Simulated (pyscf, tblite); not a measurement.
H₃C–SiH(Cl)–Cl (SMILES C[SiH](Cl)Cl) + CH₃• (SMILES [CH3]) → •H₂C–SiH(Cl)–Cl (SMILES [CH2][SiH](Cl)Cl) + CH₄ (SMILES C): energy along the mass-weighted descent from the GFN2-xTB with spin polarisation saddle (tblite), relative to the relaxed reactant side, a complex of the molecules.

(s (amu^1/2 bohr), E (kcal/mol)): (-0.190, 0.7); (-0.120, 0.7); (1.08, -3.1); (2.16, -4.0); (2.62, -4.7); (2.85, -5.1); (3.11, -5.3); (3.28, -5.6); (3.45, -5.7); (3.65, -5.9); (3.78, -6.0); (3.90, -6.1); (4.04, -6.2); (4.17, -6.3); (4.29, -6.4)

Problem. The GFN2-xTB with spin polarisation barrier from the reactant side is 3.0 kJ/mol. What does ωB97X-D3(BJ) (PySCF) give from its own reactant-side minimum, in def2-SVP and in def2-TZVP?

Solution. 56.1 kJ/mol in the double-zeta basis after reoptimising the saddle, and 59.5 kJ/mol in the triple-zeta single point, so the tight-binding barrier lies 56.5 kJ/mol under the latter. The imaginary mode goes from 465i to 1786i cm⁻¹.
